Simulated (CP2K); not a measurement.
# C3H6FNS (SMILES C=NC(C)(F)S) at RM1

Aim: the vertical electron affinity of C3H6FNS at RM1, from 2 runs. 

The results are computed with CP2K 2026.2.

2 further runs of the same task are left out: 1 that didn't finish, 1 set aside as unsound or not needed.

### 1 The molecule

C3H6FNS has 12 atoms, charge 0, and is taken as a singlet. As SMILES, `C=NC(C)(F)S`. Geometry: a rough force-field guess. This is one conformer, not always the lowest.

Bond lengths: C1–N2 1.296 Å, N2–C3 1.456 Å, C3–C4 1.624 Å, C3–F5 1.369 Å, C3–S6 1.825 Å, C1–H7 1.108 Å, C1–H8 1.056 Å, C4–H9 1.145 Å, C4–H10 1.041 Å, C4–H11 1.062 Å, S6–H12 1.353 Å. Some angles: C1–N2–C3 115.2°, N2–C3–C4 108.8°, N2–C3–F5 111.5°, N2–C3–S6 114.8°, C4–C3–F5 105.0°, C4–C3–S6 107.7°, F5–C3–S6 108.6°, N2–C1–H7 123.2°, N2–C1–H8 119.1°, C3–C4–H9 107.4°.

### 2 Energy and forces at RM1

molecule.xyz reads:

```xyz
12

C     -1.002400    -1.489200    -0.870900
N     -0.950000    -0.657000     0.121300
C     -0.143100     0.532400    -0.109500
C      1.338500     0.286800     0.507800
F      0.060100     0.748000    -1.446400
S     -0.807000     2.061800     0.632200
H     -0.529800    -1.291700    -1.853800
H     -1.630600    -2.334900    -0.800100
H      1.215200     0.104100     1.631600
H      1.947100     1.116500     0.351200
H      1.716600    -0.602200     0.067400
H     -1.137600     1.470200     1.803000
```

mol.inp reads:

```
&GLOBAL
  PROJECT_NAME mol
  RUN_TYPE ENERGY_FORCE
  PRINT_LEVEL MEDIUM
&END GLOBAL

&FORCE_EVAL
  METHOD Quickstep
  &DFT
    CHARGE 0
    MULTIPLICITY 1
    &QS
      METHOD RM1
      EPS_DEFAULT 1.0E-10
      &SE
        &COULOMB
          CUTOFF [angstrom] 50
          RC_RANGE [angstrom] 0
        &END COULOMB
        &EXCHANGE
          CUTOFF [angstrom] 50
          RC_RANGE [angstrom] 0
        &END EXCHANGE
      &END SE
    &END QS
    &POISSON
      PERIODIC NONE
      POISSON_SOLVER ANALYTIC
    &END POISSON
    &SCF
      SCF_GUESS ATOMIC
      EPS_SCF 1.0E-06
      MAX_SCF 100
      ADDED_MOS 4
      &DIAGONALIZATION
        ALGORITHM STANDARD
      &END DIAGONALIZATION
      &MIXING
        METHOD DIRECT_P_MIXING
        ALPHA 0.4
      &END MIXING
    &END SCF
    &PRINT
      &MOMENTS
        PERIODIC F
        REFERENCE COM
        MAX_MOMENT 1
      &END MOMENTS
      &MO ON
        ENERGIES T
        OCCUPATION_NUMBERS T
        NDIGITS 6
        &EACH
          QS_SCF 0
        &END EACH
        ADD_LAST NUMERIC
      &END MO
      &HIRSHFELD OFF
      &END HIRSHFELD
    &END PRINT
  &END DFT
  &SUBSYS
    &CELL
      ABC [angstrom] 19.6 20.4 19.7
      PERIODIC NONE
    &END CELL
    &TOPOLOGY
      COORD_FILE_NAME molecule.xyz
      COORD_FILE_FORMAT XYZ
      &CENTER_COORDINATES
      &END CENTER_COORDINATES
    &END TOPOLOGY
  &END SUBSYS
  &PRINT
    &FORCES ON
    &END FORCES
  &END PRINT
&END FORCE_EVAL
```

On the command line:

```
$ OMP_NUM_THREADS=1 cp2k.psmp -i mol.inp > mol.out 2>&1
```

Log:

```text
CP2K| version string:                                       CP2K version 2026.2
[...]
 GLOBAL| Method name                                                        CP2K
[...]
 GLOBAL| Run type                                                   ENERGY_FORCE
[...]
                             - Atoms:                                         12
[...]
                             - Spherical basis functions:                     30
[...]
 Number of electrons:                                                         36
[...]
     1 P_Mix/Diag. 0.40E+00    0.0     0.83216331       -41.1821757595 -4.12E+01
[...]
    17 DIIS/Diag.  0.28E-06    0.0     0.00000072       -49.4378770124 -4.41E-11
  *** SCF run converged in    17 steps ***
  Core-core repulsion energy [eV]:                           3243.71895688924087
  Core Hamiltonian energy [eV]:                             -2173.67539713460746
  Two-electron integral energy [eV]:                        -4830.63321638716025
  Electronic energy [eV]:                                   -4588.99200532818668
  Total energy [eV]:                                        -1345.27304843894649
  Atomic reference energy [eV]:                              1344.82185686780804
  Heat of formation [kcal/mol]:                               -10.40472563195602
[...]
 SE_DIPOLE| Moment [Debye]         -0.69744687       2.06188163      -0.21771988
 SE_DIPOLE| Derivative [a.u.]       0.00000000       0.00000000       0.00000000
 ENERGY| Total FORCE_EVAL ( QS ) energy [hartree]            -49.437877012448837
 FORCES| Atomic forces [hartree/bohr]
 FORCES|   Atom     x               y               z               |f|
 FORCES|      1  4.87889830E-03  3.18724765E-02  3.35459894E-03   3.24177689E-02
 FORCES|      2 -1.07300410E-02 -1.48138558E-02 -4.82147895E-03   1.89164152E-02
 FORCES|      3  5.73255297E-02  6.86731706E-03 -2.03902543E-02   6.12302121E-02
 FORCES|      4 -6.87999242E-02 -1.44155309E-02  3.34517629E-02   7.78476560E-02
 FORCES|      5 -2.82542534E-03  1.09888472E-02  1.41246248E-02   1.81174727E-02
 FORCES|      6 -9.33393120E-03 -5.09209135E-03  1.18201057E-02   1.58986341E-02
 FORCES|      7 -3.92412046E-03 -1.51271989E-02  6.44689280E-04   1.56411793E-02
 FORCES|      8 -9.54111251E-03 -2.11871679E-02  3.15261929E-03   2.34492626E-02
 FORCES|      9  6.07584195E-03  4.58477774E-03 -2.49080107E-02   2.60450579E-02
 FORCES|     10  2.28085482E-02  2.77611979E-02 -5.64373053E-03   3.63698457E-02
 FORCES|     11  1.51274135E-02 -1.74578757E-02 -7.84514148E-03   2.43959486E-02
 FORCES|     12 -1.06167693E-03  6.01910407E-03 -2.93978483E-03   6.78226412E-03
 FORCES| Sum    -1.79023463E-15 -4.71844785E-16  1.60288449E-15
[...]
```

It took 0.47 s on 1 thread of Arm Neoverse N1, shared host; peak memory 0.13 GiB.

### 3 The doublet anion

molecule.xyz is that of step 2.

mol.inp reads:

```
&GLOBAL
   PROJECT mol
   RUN_TYPE ENERGY_FORCE
   PRINT_LEVEL MEDIUM
&END
&FORCE_EVAL
   METHOD QUICKSTEP
   &DFT
      CHARGE -1
      MULTIPLICITY 2
      UKS T
      # Quickstep
      &QS
         METHOD RM1
         EPS_DEFAULT 1.0E-10
         &SE
            &COULOMB
               CUTOFF [angstrom] 50
               RC_RANGE [angstrom] 0
            &END
            &EXCHANGE
               CUTOFF [angstrom] 50
               RC_RANGE [angstrom] 0
            &END
         &END
      &END
      &POISSON
         PERIODIC NONE
         POISSON_SOLVER ANALYTIC
      &END
      &SCF
         SCF_GUESS ATOMIC
         EPS_SCF 1.0E-06
         MAX_SCF 30
         &OT
            MINIMIZER DIIS
            PRECONDITIONER FULL_ALL
         &END
         &OUTER_SCF
            EPS_SCF 1.0E-06
            MAX_SCF 8
         &END
      &END
      # extra output
      &PRINT
         &MOMENTS
            PERIODIC F
            REFERENCE COM
            MAX_MOMENT 1
         &END
         &MO_CUBES
            NLUMO 5
            NHOMO -1
            WRITE_CUBE F
         &END
         &HIRSHFELD OFF
         &END
      &END
   &END
   &SUBSYS
      # box in angstrom
      &CELL
         ABC 19.6 20.4 19.7
         PERIODIC NONE
      &END
      &TOPOLOGY
         COORD_FILE_NAME molecule.xyz
         COORD_FILE_FORMAT XYZ
         &CENTER_COORDINATES
         &END
      &END
   &END
   # extra output
   &PRINT
      &FORCES ON
      &END
   &END
&END
```

On the command line:

```
$ OMP_NUM_THREADS=1 cp2k.psmp -i mol.inp -o mol.out
```

Log, shortened:

```text
CP2K| version string:                                       CP2K version 2026.2
[...]
 GLOBAL| Method name                                                        CP2K
[...]
 GLOBAL| Run type                                                   ENERGY_FORCE
[...]
                             - Atoms:                                         12
[...]
                             - Spherical basis functions:                     30
[...]
 Number of electrons:                                                         19
[...]
     1 OT DIIS     0.15E+00    0.0     0.16360576       -42.1782629404 -4.22E+01
[...]
    29 OT DIIS     0.15E+00    0.0     0.00000091       -49.4497609316 -3.99E-10
  *** SCF run converged in    29 steps ***
  Core-core repulsion energy [eV]:                           3243.71895688924087
  Core Hamiltonian energy [eV]:                             -2211.43858694346454
  Two-electron integral energy [eV]:                        -4755.75359253872466
  Electronic energy [eV]:                                   -4589.31538321282642
  Total energy [eV]:                                        -1345.59642632358577
  Atomic reference energy [eV]:                              1344.82185686780804
  Heat of formation [kcal/mol]:                               -17.86199739929581
[...]
 SE_DIPOLE| Moment [Debye]         -2.05817941       2.58049978       0.60988205
 SE_DIPOLE| Derivative [a.u.]       0.00000000       0.00000000       0.00000000
 *** WARNING in qs_scf_post_se.F:140 :: Printing of MO cube files not ***
 *** implemented for Semi-Empirical method.                           ***
 ENERGY| Total FORCE_EVAL ( QS ) energy [hartree]            -49.449760933400952
[...]
```

It took 2 s on 1 thread of Arm Neoverse N1, shared host; peak memory 0.14 GiB.

### 4 Outcome

At RM1:

| quantity | value |
| --- | --- |
| singlet C3H6FNS: total energy | -49.43788 Eh |
| singlet C3H6FNS: dipole moment | 2.19 D |
| singlet C3H6FNS: HOMO energy | -9.64 eV |
| singlet C3H6FNS: LUMO energy | 0.14 eV |
| singlet C3H6FNS: HOMO–LUMO gap | 9.78 eV |
| singlet C3H6FNS: heat of formation at this unrelaxed shape | -10.4 kcal/mol |
| singlet C3H6FNS: largest force on an atom | 4.003 eV/Å |
| doublet anion: total energy | -49.44976 Eh |
| doublet anion: heat of formation at this unrelaxed shape | -17.9 kcal/mol |
| doublet anion: largest force on an atom | 4.040 eV/Å |
| vertical electron affinity (to the doublet anion) | 0.323 eV |

At fixed nuclei the extra electron is bound by 0.32 eV (31.2 kJ/mol). The largest force (singlet C3H6FNS) is 4.00 eV/Å: the shape isn't a stationary point for this species at this level. A minimal valence basis can't be trusted even for the sign of an electron affinity.
